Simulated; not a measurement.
Species: C2H6OS, charge 0, singlet. C2H6OS (methylsulfinylmethane, SMILES CS(C)=O).
B3LYP-D3(BJ)/def2-TZVP minimum from the program:
```xyz
10

S      0.0001     0.2316    -0.4434
O     -0.0091     1.4791     0.3687
C      1.3569    -0.7945     0.1950
C     -1.3493    -0.8091     0.1868
H      1.2528    -0.8869     1.2761
H     -2.2783    -0.2983    -0.0600
H      1.3433    -1.7716    -0.2883
H      2.2817    -0.2736    -0.0462
H     -1.3222    -1.7861    -0.2964
H     -1.2508    -0.9004     1.2685
```
Charge 0, spin multiplicity 1.

Atomisation energy term by term, kcal/mol (programs: the program). UHF or UKS for unpaired electrons; spin-orbit terms are left out. Cores are frozen in correlated methods. Rows without X2C or -DK are non-relativistic. CBS(X,Y): correlation extrapolated as X^-3, Hartree-Fock from the larger set. A bracket is a step between two methods taken in the basis named. 'core' is core correlation in cc-pwCVTZ (1s frozen past Ne), 'X2C' scalar relativity in cc-pVTZ-DK, both at CCSD(T). For partners of very few electrons the exact lower level stands in for a higher one.

```json
[
 {"term": "Hartree-Fock", "basis": "cc-pV(Q+d)Z", "kcal/mol": "601.81"},
 {"term": "CCSD correlation", "basis": "CBS(cc-pV(T+d)Z,cc-pV(Q+d)Z)", "kcal/mol": "236.32"},
 {"term": "(T)", "basis": "CBS(cc-pV(T+d)Z,cc-pV(Q+d)Z)", "kcal/mol": "16.55"},
 {"term": "CCSDT(Q) - CCSD(T)", "basis": "cc-pV(D+d)Z", "kcal/mol": "0.97"},
 {"term": "core correlation", "basis": "cc-pwCVTZ", "kcal/mol": "2.99"},
 {"term": "scalar relativity", "basis": "X2C, cc-pVTZ-DK", "kcal/mol": "-1.14"},
 {"term": "minus zero-point energy", "basis": "B3LYP-D3(BJ)/def2-TZVP, harmonic", "kcal/mol": "-49.66"},
 {"term": "sum: D0", "basis": "", "kcal/mol": "807.8"}
]
```
